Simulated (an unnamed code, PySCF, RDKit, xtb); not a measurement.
# Which structure has the formula CH4BN?, part 2 of 2

Task: start from the formula CH4BN, draw up candidate structures, narrow them down in stages, and characterise the one that lies lowest at 298.15 K.

xtb, the unnamed code and PySCF; isolated molecules.

### 12 Density, orbitals and dipole (PBE0/def2-TZVPD)

The input, input.yaml:

```yaml
crystal:
  periodic: [false, false, false]
  atoms:
    - {symbol: C, position_ang: [-0.332538, -0.371129, -1.012175]}
    - {symbol: B, position_ang: [-0.106526, 0.691927, 0.070673]}
    - {symbol: N, position_ang: [0.076222, 1.547889, 0.945447]}
    - {symbol: H, position_ang: [-1.369316, -0.363084, -1.355193]}
    - {symbol: H, position_ang: [-0.111046, -1.369569, -0.629138]}
    - {symbol: H, position_ang: [0.310633, -0.190192, -1.876008]}
    - {symbol: H, position_ang: [0.219867, 2.234974, 1.644075]}
basis:
  gaussian:
    orbitals: def2-TZVPD
magnetization:
  spin_polarized: false
hamiltonian:
  xc: pbe0
output: {forces: true, orbitals: {seedname: orbitals}}
```

Launch:

```
$ dft run input.yaml --threads 2 --pin off --max-ram 4350MiB --events-out events.jsonl --progress --plain --runs-dir runs
```

Output, shortened:

```text
Warning: RAYON_NUM_THREADS=2 ignored (pool sized by the plan → 2); use --threads N
Functional definition: PBE0
  name "PBE0"
[...]
722 factors; their error is unknown
[...]
mean field -3266.16399516 eV, -120.0293129365 hartree, gradient 2.0e-5 eV, S^2 0.000000; 0 other end points of the search recorded, 0 dependent functions left out
[...]
reference -3266.16402446 eV, -120.0293140134 hartree; 11, 11 occupied and 136, 136 virtual orbitals, 722 factors
Total energy: -3266.16402446 eV, -120.0293140134 hartree
Atom 0 at    -0.332538    -0.371129    -1.012175 Å, force     0.000905     0.004822     0.003844 eV/Å
Atom 1 at    -0.106526     0.691927     0.070673 Å, force    -0.005148    -0.030198    -0.025435 eV/Å
Atom 2 at     0.076222     1.547889     0.945447 Å, force     0.000817     0.017188     0.012711 eV/Å
Atom 3 at    -1.369316    -0.363084    -1.355193 Å, force    -0.002126    -0.002630    -0.003251 eV/Å
Atom 4 at    -0.111046    -1.369569    -0.629138 Å, force    -0.000302    -0.004241    -0.002495 eV/Å
Atom 5 at     0.310633    -0.190192    -1.876008 Å, force     0.000625    -0.002056    -0.003928 eV/Å
Atom 6 at     0.219867     2.234974     1.644075 Å, force     0.005229     0.017114     0.018553 eV/Å
Dipole moment:    -0.030004    -0.136613    -0.140298 e Å
```

Run time: 3.6 s. Hardware: 2 threads of Intel Xeon at 2.50GHz (Skylake/Cascade Lake), shared host.

### 13 Frequencies after a tight-binding relaxation (GFN2-xTB)

The input, start.xyz:

```xyz
7
c219a
C     -0.332538    -0.371129    -1.012175
B     -0.106526     0.691927     0.070673
N      0.076222     1.547889     0.945447
H     -1.369316    -0.363084    -1.355193
H     -0.111046    -1.369569    -0.629138
H      0.310633    -0.190192    -1.876008
H      0.219867     2.234974     1.644075
```

Launch:

```
$ xtb start.xyz --gfn 2 --ohess tight
```

Output, shortened:

```text
* xtb version 6.7.1
[...]
          :  # basis functions                  16          :
[...]
          :  # electrons                        16          :
[...]
          :  Hamiltonian                  GFN2-xTB          :
[...]
          :  net charge                          0          :
          :  unpaired electrons                  0          :
[...]
   *** convergence criteria satisfied after 11 iterations ***
[...]
   *** GEOMETRY OPTIMIZATION CONVERGED AFTER 4 ITERATIONS ***
[...]
   *** convergence criteria satisfied after 3 iterations ***
[...]
         ::                     SUMMARY                     ::
         :::::::::::::::::::::::::::::::::::::::::::::::::::::
         :: total energy              -8.333023422579 Eh    ::
         :: gradient norm              0.000321815964 Eh/a0 ::
         :: HOMO-LUMO gap              7.360435851533 eV    ::
         ::.................................................::
         :: SCC energy                -8.490329152432 Eh    ::
         :: -> isotropic ES            0.033713323595 Eh    ::
         :: -> anisotropic ES          0.001969923034 Eh    ::
         :: -> anisotropic XC          0.010179733606 Eh    ::
         :: -> dispersion             -0.002113386152 Eh    ::
         :: repulsion energy           0.157305729853 Eh    ::
         :: add. restraining           0.000000000000 Eh    ::
         :: total charge               0.000000000000 e     ::
         :::::::::::::::::::::::::::::::::::::::::::::::::::::
[...]
         8        2.0000           -0.3973151             -10.8115 (HOMO)
         9                         -0.1268240              -3.4511 (LUMO)
[...]
     #   Z          covCN         q      C6AA      α(0)
     1   6 C        3.677    -0.177    24.211     7.049
     2   5 B        1.743     0.259    36.517    12.734
     3   7 N        1.702    -0.375    30.487     8.163
     4   1 H        0.925     0.043     2.414     2.430
     5   1 H        0.925     0.043     2.413     2.429
     6   1 H        0.925     0.043     2.413     2.429
     7   1 H        0.861     0.165     1.306     1.790
[...]
          | TOTAL ENERGY               -8.333023422580 Eh   |
          | TOTAL ENTHALPY             -8.274494109615 Eh   |
          | TOTAL FREE ENERGY          -8.303716328178 Eh   |
          | GRADIENT NORM               0.000322040336 Eh/α |
[...]
```

### 14 Electronic excitations (TD-CAM-B3LYP/def2-SVPD)

An in-house driver calls PySCF's response routines at TD-CAM-B3LYP/def2-SVPD; it has no typed input.

Output:

```text
coarse grid: 5720 points
cycle   1  E = -119.9121342633  dE =  2.235e-01  |g| = 4.886e-01  |ddm| = 7.907e+00
cycle   2  E = -119.8693870993  dE =  4.275e-02  |g| = 6.749e-01  |ddm| = 1.187e+00
cycle   3  E = -119.9696324272  dE = -1.002e-01  |g| = 6.799e-02  |ddm| = 7.582e-01
cycle   4  E = -119.9708028967  dE = -1.170e-03  |g| = 2.241e-02  |ddm| = 1.289e-01
cycle   5  E = -119.9709337792  dE = -1.309e-04  |g| = 3.696e-03  |ddm| = 4.150e-02
cycle   6  E = -119.9709369991  dE = -3.220e-06  |g| = 9.058e-04  |ddm| = 8.063e-03
final grid: 54896 points
cycle   7  E = -119.9900095354  dE = -1.470e-05  |g| = 2.990e-03  |ddm| = 1.122e-01
cycle   8  E = -119.9900101514  dE = -6.160e-07  |g| = 2.511e-03  |ddm| = 1.650e-02
cycle   9  E = -119.9900116684  dE = -1.517e-06  |g| = 2.333e-04  |ddm| = 3.501e-03
cycle  10  E = -119.9900116728  dE = -4.348e-09  |g| = 1.721e-04  |ddm| = 4.961e-04
cycle  11  E = -119.9900116799  dE = -7.098e-09  |g| = 1.471e-05  |ddm| = 3.668e-04
cycle  12  E = -119.9900116799  dE = -5.565e-11  |g| = 3.505e-06  |ddm| = 5.339e-05
converged SCF energy = -119.9900116799

Static polarisability (au): isotropic 34.158, principal 28.654 28.655 45.164

Singlet excitations
state   eV       nm        f      main configurations
  1   7.2450    171.1   0.04395   H->L 0.65, H-1->L 0.29
  2   7.2450    171.1   0.04396   H-1->L 0.65, H->L 0.29
  3   7.4146    167.2   0.00001   H->L+3 0.45, H-1->L+2 0.45
  4   7.6160    162.8   0.00002   H-1->L+2 0.45, H->L+3 0.45
  5   7.6161    162.8   0.00002   H-1->L+3 0.45, H->L+2 0.45
  6   8.6540    143.3   0.01103   H->L+1 0.72, H->L+4 0.21
  7   8.6541    143.3   0.01103   H-1->L+1 0.72, H-1->L+4 0.21
  8   9.8067    126.4   0.04409   H->L+4 0.72, H->L+1 0.20

Triplet excitations (Tamm-Dancoff, eV): 6.4272 6.8614 6.8617
```

The roots found:

| excited state | energy (eV) | strength |
| --- | --- | --- |
| 1 | 7.245 | 0.0440 |
| 2 | 7.245 | 0.0440 |
| 3 | 7.415 | 0.0000 |
| 4 | 7.616 | 0.0000 |
| 5 | 7.616 | 0.0000 |
| 6 | 8.654 | 0.0110 |
| 7 | 8.654 | 0.0110 |
| 8 | 9.807 | 0.0441 |

### 15 NMR shieldings (GIAO PBE0/pcSseg-1)

An in-house driver calls PySCF's response routines at GIAO PBE0/pcSseg-1; it has no typed input.

Output:

```text
coarse grid: 5720 points
cycle   1  E = -119.8979944299  dE =  1.966e-01  |g| = 5.094e-01  |ddm| = 2.170e+00
cycle   2  E = -119.8149940251  dE =  8.300e-02  |g| = 7.880e-01  |ddm| = 7.581e-01
cycle   3  E = -119.9523807217  dE = -1.374e-01  |g| = 1.528e-01  |ddm| = 4.992e-01
cycle   4  E = -119.9583613219  dE = -5.981e-03  |g| = 2.017e-02  |ddm| = 1.069e-01
cycle   5  E = -119.9584522357  dE = -9.091e-05  |g| = 6.299e-03  |ddm| = 1.475e-02
cycle   6  E = -119.9584616480  dE = -9.412e-06  |g| = 9.684e-04  |ddm| = 4.554e-03
final grid: 54896 points
cycle   7  E = -119.9719061899  dE = -1.249e-05  |g| = 5.350e-03  |ddm| = 1.281e-02
cycle   8  E = -119.9719053453  dE =  8.446e-07  |g| = 5.700e-03  |ddm| = 7.092e-03
cycle   9  E = -119.9719132812  dE = -7.936e-06  |g| = 1.622e-04  |ddm| = 3.637e-03
cycle  10  E = -119.9719132833  dE = -2.035e-09  |g| = 1.447e-04  |ddm| = 2.111e-04
cycle  11  E = -119.9719132879  dE = -4.627e-09  |g| = 5.580e-05  |ddm| = 1.042e-04
cycle  12  E = -119.9719132886  dE = -6.756e-10  |g| = 2.493e-06  |ddm| = 3.041e-05
converged SCF energy = -119.9719132886

GIAO shielding tensors (ppm)
atom      isotropic    diamagn.    paramagn.     s11        s22        s33       span
  0 C      201.019     253.340     -52.322    200.673    200.679    201.704      1.030
  1 B       98.418     206.539    -108.121     35.554     35.560    224.140    188.586
  2 N      168.243     322.252    -154.010     87.839     87.856    329.033    241.194
  3 H       31.214      29.271       1.943     26.633     28.364     38.645     12.011
  4 H       31.212      30.604       0.609     26.629     28.364     38.643     12.014
  5 H       31.215      29.434       1.781     26.634     28.363     38.647     12.013
  6 H       29.986      31.384      -1.398     22.821     22.821     44.316     21.495
```

Isotropic shieldings (absolute, not shifts):

| atoms | shielding (ppm) |
| --- | --- |
| C1 | 201.0 |
| B2 | 98.4 |
| N3 | 168.2 |
| H4 | 31.21 |
| H5 | 31.21 |
| H6 | 31.21 |
| H7 | 29.99 |

### 16 The cation at the same geometry (PBE0/def2-TZVPD)

The input, input.yaml:

```yaml
crystal:
  periodic: [false, false, false]
  atoms:
    - {symbol: C, position_ang: [-0.332538, -0.371129, -1.012175]}
    - {symbol: B, position_ang: [-0.106526, 0.691927, 0.070673]}
    - {symbol: "N", position_ang: [0.076222, 1.547889, 0.945447]}
    - {symbol: H, position_ang: [-1.369316, -0.363084, -1.355193]}
    - {symbol: H, position_ang: [-0.111046, -1.369569, -0.629138]}
    - {symbol: H, position_ang: [0.310633, -0.190192, -1.876008]}
    - {symbol: H, position_ang: [0.219867, 2.234974, 1.644075]}
basis:
  gaussian: {orbitals: def2-TZVPD}
magnetization: {spin_polarized: true, initial_magnetization: 1}
hamiltonian: {xc: {name: PBE0}}
total_charge: 1
```

Launch:

```
$ dft run input.yaml --threads 2 --pin off --max-ram 4350MiB --events-out events.jsonl --progress --plain --runs-dir runs
```

Output:

```text
Warning: RAYON_NUM_THREADS=2 ignored (pool sized by the plan → 2); use --threads N
[... 2 set-up lines as earlier in the session ...]
  parameter a = 0.25
  parameter kappa = 0.804
  parameter beta = 0.06672455060314922
  exchange = (1 - a)*pbe_x(kappa = kappa, mu = beta*pi^2/3) + a*exact_x
  correlation = pbe_c(beta = beta)
722 factors; their error is unknown
mean field evaluation 1: about -3244.9009 eV, gradient 5.2e1 eV
mean field evaluation 2: about -3244.9148 eV, gradient 4.9e1 eV
mean field evaluation 4: about -3255.6456 eV, gradient 2.5e0 eV
mean field evaluation 8: about -3255.6739 eV, gradient 3.6e-2 eV
mean field evaluation 16: about -3255.6663 eV, gradient 1.5e-4 eV
mean field evaluation 32: about -3255.6663 eV, gradient 8.1e-5 eV
mean field -3255.66628797 eV, -119.6435293129 hartree, gradient 3.5e-6 eV, S^2 0.753892; 2 other end points of the search recorded, 0 dependent functions left out
reference -3255.66631262 eV, -119.6435302188 hartree; 11, 10 occupied and 136, 137 virtual orbitals, 722 factors
Total energy: -3255.66631262 eV, -119.6435302188 hartree
```

It took 48 s on 2 threads of Intel Xeon at 2.50GHz (Skylake/Cascade Lake), shared host.

Difference from the parent: 10.50 eV.

### 17 The anion at the same geometry (PBE0/def2-TZVPD)

The input, input.yaml:

```yaml
crystal:
  periodic: [false, false, false]
  atoms:
    - {symbol: C, position_ang: [-0.332538, -0.371129, -1.012175]}
    - {symbol: B, position_ang: [-0.106526, 0.691927, 0.070673]}
    - {symbol: N, position_ang: [0.076222, 1.547889, 0.945447]}
    - {symbol: H, position_ang: [-1.369316, -0.363084, -1.355193]}
    - {symbol: H, position_ang: [-0.111046, -1.369569, -0.629138]}
    - {symbol: H, position_ang: [0.310633, -0.190192, -1.876008]}
    - {symbol: H, position_ang: [0.219867, 2.234974, 1.644075]}
basis:
  gaussian:
    orbitals: def2-TZVPD
total_charge: -1
magnetization:
  spin_polarized: true
  initial_magnetization: 1
hamiltonian:
  xc: {name: PBE0}
scf:
  lower_state_search: off
```

Launch:

```
$ dft run input.yaml --threads 2 --pin off --max-ram 4350MiB --events-out events.jsonl --progress --plain --runs-dir runs
```

Output, shortened:

```text
Warning: RAYON_NUM_THREADS=2 ignored (pool sized by the plan → 2); use --threads N
[... 2 set-up lines as earlier in the session ...]
[...]
722 factors; their error is unknown
[...]
a density is far from that of the atoms, so the factors are made again for it
1073 factors; integrals over basis functions are off by at most 7.1e-4 eV
mean field -3265.37855517 eV, -120.0004485492 hartree, gradient 9.4e-6 eV, S^2 0.750081; 0 other end points of the search recorded, 0 dependent functions left out
reference -3265.37858812 eV, -120.0004497604 hartree; 12, 11 occupied and 135, 136 virtual orbitals, 1073 factors
Total energy: -3265.37858812 eV, -120.0004497604 hartree
Checks for a lower state left out: stability, starts, cluster_reference, orbital_swaps, neighbouring_geometries, increment
```

It took 8.1 s on 2 threads of Intel Xeon at 2.50GHz (Skylake/Cascade Lake), shared host.

Parent less the species with the added electron: -0.79 eV. The extra electron isn't bound at this geometry, so the number measures the basis, not the molecule.

### 18 The triplet at the same geometry (PBE0/def2-TZVPD)

The input, input.yaml:

```yaml
crystal:
  periodic: [false, false, false]
  atoms:
    - symbol: C
      position_ang: [-0.332538, -0.371129, -1.012175]
    - symbol: B
      position_ang: [-0.106526, 0.691927, 0.070673]
    - symbol: "N"
      position_ang: [0.076222, 1.547889, 0.945447]
    - symbol: H
      position_ang: [-1.369316, -0.363084, -1.355193]
    - symbol: H
      position_ang: [-0.111046, -1.369569, -0.629138]
    - symbol: H
      position_ang: [0.310633, -0.190192, -1.876008]
    - symbol: H
      position_ang: [0.219867, 2.234974, 1.644075]
basis:
  gaussian: {orbitals: def2-TZVPD}
total_charge: 0
magnetization: {spin_polarized: true, initial_magnetization: 2}
hamiltonian: {xc: pbe0}
```

Launch:

```
$ dft run input.yaml --threads 2 --pin off --max-ram 4350MiB --events-out events.jsonl --progress --plain --runs-dir runs
```

Output, shortened:

```text
Warning: RAYON_NUM_THREADS=2 ignored (pool sized by the plan → 2); use --threads N
[... 7 set-up lines as earlier in the session ...]
722 factors; their error is unknown
mean field evaluation 1: about -3252.8094 eV, gradient 3.9e1 eV
mean field evaluation 2: about -3248.6059 eV, gradient 4.5e1 eV
mean field evaluation 4: about -3259.6391 eV, gradient 2.5e0 eV
mean field evaluation 8: about -3259.7192 eV, gradient 1.3e-1 eV
mean field evaluation 16: about -3259.7143 eV, gradient 4.1e-3 eV
mean field evaluation 32: about -3259.7143 eV, gradient 6.5e-2 eV
mean field evaluation 64: about -3259.7156 eV, gradient 3.3e-2 eV
mean field -3259.71437073 eV, -119.7922936105 hartree, gradient 3.4e-6 eV, S^2 2.008420; 7 other end points of the search recorded, 0 dependent functions left out
reference -3259.71441467 eV, -119.7922952254 hartree; 12, 10 occupied and 135, 137 virtual orbitals, 722 factors
Total energy: -3259.71441467 eV, -119.7922952254 hartree
```

It took 76 s on 2 threads of Intel Xeon at 2.50GHz (Skylake/Cascade Lake), shared host.

It lies 6.45 eV above the singlet.

### 19 Stability of the closed-shell solution (PBE0/def2-SVP)

The input, job.py:

```python
from pyscf import gto, dft

molecule = gto.M(
    atom='''
C       -0.332538      -0.371129      -1.012175
B       -0.106526       0.691927       0.070673
N        0.076222       1.547889       0.945447
H       -1.369316      -0.363084      -1.355193
H       -0.111046      -1.369569      -0.629138
H        0.310633      -0.190192      -1.876008
H        0.219867       2.234974       1.644075
''',
    basis='def2-svp',
    verbose=3,
    max_memory=3100,
    charge=0,
)

ks = dft.RKS(molecule)
ks.xc = 'pbe0'
ks = ks.density_fit(auxbasis='def2-universal-jkfit')
ks.max_cycle = 100
ks.grids.level = 3
ks.kernel()
if not ks.converged:
    ks = ks.newton().run(ks.mo_coeff, ks.mo_occ)

e_final = ks.e_tot
print('E(%s) = %.9f' % ('PBE0', e_final))
mo_i, mo_e, stable_i, stable_e = ks.stability(internal=True, external=True, return_status=True)
print('stable: internal', stable_i, 'external', stable_e)
```

Launch:

```
$ OMP_NUM_THREADS=2 python job.py
```

Output:

```text
converged SCF energy = -119.896047300298
E(PBE0) = -119.896047300
<class 'pyscf.df.df_jk.DFRKS'> wavefunction is stable in the internal stability analysis
<class 'pyscf.df.df_jk.DFRKS'> wavefunction is stable in the real -> complex stability analysis
<class 'pyscf.df.df_jk.DFRKS'> wavefunction is stable in the RHF/RKS -> UHF/UKS stability analysis
stable: internal True external True
```

### 20 Summary of results

This closing draws on all 2 parts.

```
                                                    quantity                                                                     value
                                      lowest structure found                                                        CB=N, singlet, C3v
                                               next finalist                                  C=BN, singlet, 21.1 kcal/mol higher in G
                   share at equilibrium, among the finalists                                                                   100.0 %
                                                      funnel  29 starts, 19 minima at GFN2-xTB, 11 screening runs, 3 relaxed, 3 ranked
harmonic wavenumbers, lowest and highest (PBE0-D4/def2-TZVP)                                                         334 and 3907 cm⁻¹
                         rotational constants, same geometry                                                        5.354, 0.2518 cm⁻¹
                             dipole moment (PBE0/def2-TZVPD)                                                                    0.95 D
                               HOMO energy (PBE0/def2-TZVPD)                                                                  -8.03 eV
                               LUMO energy (PBE0/def2-TZVPD)                                                                   0.02 eV
                             HOMO–LUMO gap (PBE0/def2-TZVPD)                                                                   8.06 eV
                  lowest excitation (TD-CAM-B3LYP/def2-SVPD)                                                       7.25 eV (f = 0.044)
         lowest triplet excitation, same level, Tamm-Dancoff                                                                   6.43 eV
                                  vertical ionisation energy                                                                  10.50 eV
                                  vertical electron affinity                        -0.79 eV (unbound: the value depends on the basis)
                               vertical triplet less singlet                                                                  +6.45 eV
```

**Reading.** `CB=N` comes out lowest. Among the finalists first place is clear (21.1 kcal/mol); structures outside the list aren't covered. GFN2-xTB, HF/STO-3G, r2SCAN-D4/def2-SVP, PBE0-D4/def2-TZVP, HF/def2-TZVPP and MP2/def2-TZVPP already put its bonding pattern lowest among the structures in one piece. The search is not exhaustive (a finite list of starts, one conformer a finalist), so a lower isomer can't be ruled out. Patterns outside the rules of the enumeration were met only by chance. The lowest isomer need not be the one that is made and kept in a bottle, which depends on barriers.
